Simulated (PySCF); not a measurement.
Isomers of C4H9Cl. Computed with PBE0-D3(BJ)/def2-SVP geometry optimisation, gas phase (PySCF). One conformer each; no zero-point energy, no entropy. No frequencies were run at this level. Point groups hold within 0.08 Å.

Question: Rank from lowest to highest electronic energy at this level (kcal/mol).
A. `CC(C)(C)Cl`
B. `[CH3:1][CH2:2][C@H:3]([CH3:4])[Cl:5]` with C1–C2–C3–C4 -176°

Answer: A (0.0), B (2.0).

Neighbours under 2.5 kcal/mol apart (CC(C)(C)Cl and CC[C@H](C)Cl) can change places with a better method, another conformer or zero-point energy.

```csv
SMILES,E (Eh),E rel (kcal/mol),dipole (D),point group,"A, B, C (MHz)"
CC(C)(C)Cl,-617.46375,0.0,2.07,C3v,"4544, 3022, 3021"
CC[C@H](C)Cl,-617.46055,2.0,1.99,C1,"4605, 3151, 2025"
```

How do the relative energies change in single points at PBE0/pcSseg-1 (no added dispersion term) on the same geometries?

```
      SMILES  PBE0-D3(BJ)/def2-SVP (kcal/mol)  PBE0/pcSseg-1 (kcal/mol)  shift
  CC(C)(C)Cl                              0.0                       0.0    0.0
CC[C@H](C)Cl                              2.0                       2.4   +0.4
```

Each column counts from its own lowest isomer. The order is unchanged; the largest shift is 0.4 kcal/mol.

As an exercise, what shares would exp(−E/RT) give at 1000 K from these electronic energies alone (no entropy, no degeneracies)?

RT = 1.987 kcal/mol: CC(C)(C)Cl 73.3 %, CC[C@H](C)Cl 26.7 %.

Wall times with 14 atoms in the input: PBE0/pcSseg-1 NMR shielding (2 runs), 9.6 to 11 s each; PBE0-D3(BJ)/def2-SVP geometry optimisation (2 runs), 19 to 34 s each. They ran on one thread (processor not recorded). The times give a sense of scale, and aren't a controlled comparison.
